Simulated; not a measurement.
# AlSiCl (triplet): geometry optimisation

Program: an electronic-structure code, Gaussian basis. Level of theory: UKS PBE0/def2-TZVP. These are calculated values, not measurements.

## 1. Where the work starts

3 atoms, charge 0, spin multiplicity 3.

Atoms are counted from 1 here; the program's logs count them from 0.

Bond lengths: Cl1–Al2 2.090 Å, Al2–Si3 2.322 Å. Angles: Cl1–Al2–Si3 180.0°.

The start was built by rule and, where that kept it together, relaxed with GFN2-xTB. Sticks and bond lists go by distance. 

## 2. The run

The input, in.yaml:

```yaml
crystal:
  periodic: [false, false, false]
  atoms:
    - {symbol: Cl, position_ang: [0.000000, 0.000000, -2.167610]}
    - {symbol: Al, position_ang: [0.000000, 0.000000, -0.077322]}
    - {symbol: Si, position_ang: [0.000000, 0.000000, 2.244932]}
basis:
  gaussian: {orbitals: def2-TZVP}
magnetization: {spin_polarized: true, initial_magnetization: 2}
hamiltonian: {xc: pbe0}
relax: {f_tol: 0.004, max_steps: 80}
```

On the command line:

```sh
dft run in.yaml --threads 1 --pin off --events-out ev --progress --plain --max-ram 2176MiB
```

Q: Estimate wall time and peak memory on 1 thread of Intel Xeon Platinum 8375C at 2.90GHz, shared host.

About 14 s, with a peak of 0.26 GiB.
